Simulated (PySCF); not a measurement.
The aim was a calculation of isobutane, C4H10, charge -1, doublet, at the geometry of the source list (a state made from the parent by changing its charge; the spin is typed, not shown lowest) (a gas-phase anion, which may not be bound at this level) with CASSCF(7,5)/6-31G (PySCF).

The PySCF input:
```python
from pyscf import gto, scf, mcscf
import numpy

mol = gto.Mole()
mol.atom = '''
    C    -0.02700000    1.36020000   -0.49910000
    C     0.02990000    0.12400000    0.39430000
    C     1.25720000   -0.72070000    0.06010000
    C    -1.24440000   -0.70110000    0.24380000
    H     0.87450000    1.95850000   -0.38620000
    H    -0.11490000    1.06800000   -1.54420000
    H    -0.88400000    1.97970000   -0.24360000
    H     0.10990000    0.45320000    1.43730000
    H     2.16940000   -0.14360000    0.19620000
    H     1.21540000   -1.05660000   -0.97460000
    H     1.30710000   -1.59680000    0.70280000
    H    -1.22080000   -1.56970000    0.89830000
    H    -2.11970000   -0.10620000    0.49720000
    H    -1.35260000   -1.04900000   -0.78230000
'''
mol.basis = '6-31g'
mol.charge = -1
mol.spin = 1
mol.verbose = 3
mol.build()

mf = scf.ROHF(mol)
mf.kernel()
mc = mcscf.CASSCF(mf, 5, 7)
mc.fix_spin_(ss=0.75)
mc.max_cycle_macro = 1
mc.kernel()
occ = numpy.linalg.eigvalsh(mc.fcisolver.make_rdm1(mc.ci, mc.ncas, mc.nelecas))[::-1]
ss = mc.fcisolver.spin_square(mc.ci, mc.ncas, mc.nelecas)[0]
print('natural occupations', occ.round(4), ' <S^2>', round(ss, 4))
```

What the program printed (banner, timings and long lists left out):

```
converged SCF energy = -157.019343461237
CASSCF energy = -157.022065373503
CASCI E = -157.022065373503  E(CI) = -7.50451216690092  S^2 = 0.7500000
natural occupations [2.     2.     1.995  0.999  0.0061]  <S^2> 0.75
```

### Question
Find the mistake and give the fix.

### Answer
max_cycle_macro is too small. The CASSCF stops after one macro cycle, unconverged, at -157.02207 Eh. The printed lines give no warning ("converged SCF energy" refers only to the ROHF step), so check `mc.converged`. Mend: leave the default.
```diff
 mc.fix_spin_(ss=0.75)
-mc.max_cycle_macro = 1
 mc.kernel()
```
The mended run converges to -157.03535 Eh.
